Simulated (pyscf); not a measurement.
`[O]=[Si]` [singlet] + `[OH2]` + `[FH]` -> `[O]=[SiH][OH]` + `[FH]`, a multi-bond step (singlet surface; H–O, F–H broken, O–Si, H–Si, F–H formed). Structures and frequencies: ωB97X-D3(BJ)/def2-SVP in PySCF. MP2 and CC: frozen core, UHF for open shells. ΔMP2 is the change of the MP2 total energy from the triple- to the quadruple-zeta basis. Energies in kcal/mol from the separated reactants.

Small-basis levels: PySCF, no dispersion term, spherical d functions. AM1 to PM7: differences of heats of formation from MOPAC, which are fitted to 298 K values and so differ in kind from electronic energies by zero-point and thermal terms. 

```csv
level,barrier,reaction energy
HF/STO-3G,30.5,-8.3
HF/3-21G,4.2,-21.5
SVWN5/6-31G*,-31.7,-41.3
BP86/6-31G*,-7.1,-31.9
B3LYP/STO-3G,-28.6,-18.3
B3LYP/3-21G,-28.0,-26.5
B3LYP/LANL2DZ,-3.0,-15.7
B3LYP/6-31G*,(withheld),-31.9
M06-2X/6-31G*,1.9,-33.5
AM1,53.2,-33.3
PM6,5.0,-66.4
PM7,(withheld),-55.4
CCSD(T)/def2-TZVPP + ΔMP2(QZVPP),(withheld),-30.6
```

Task: Some entries are withheld; supply them.

Result: 
- B3LYP/6-31G*, barrier: 0.5
- PM7, barrier: 36.5
- CCSD(T)/def2-TZVPP + ΔMP2(QZVPP), barrier: 14.6

Against the last row the barrier runs from -46.3 (SVWN5/6-31G*) to +38.6 kcal/mol (AM1). At SVWN5/6-31G*, BP86/6-31G*, B3LYP/STO-3G, B3LYP/3-21G, B3LYP/LANL2DZ this geometry lies under one side, so the entry may be no barrier of that level: it is a single point on another level's saddle. CCSD(T)/def2-TZVPP + ΔMP2(QZVPP) has limits of its own. On the reactant side the descent ends in a bound adduct, 13.1 kcal/mol under the separated species and 18.1 kcal/mol under the saddle at ωB97X-D3(BJ)/def2-TZVP. On the product side the descent ends in a complex (not fully relaxed), 6.0 kcal/mol under the separated species and 48.1 kcal/mol under the saddle at ωB97X-D3(BJ)/def2-TZVP. At ωB97X-D3(BJ)/def2-TZVP the barrier from the zero used here is 5.0 kcal/mol. O=SiH–OH lies 9.8 kcal/mol over its isomer HO–Si:–OH [singlet] (electronic energy, ωB97M-D3(BJ)/def2-TZVP). This is the saddle that the search found; another between the same sides may lie lower. The CCSD(T) − MP2 part came from the unnamed code, without density fitting, on the same reference.
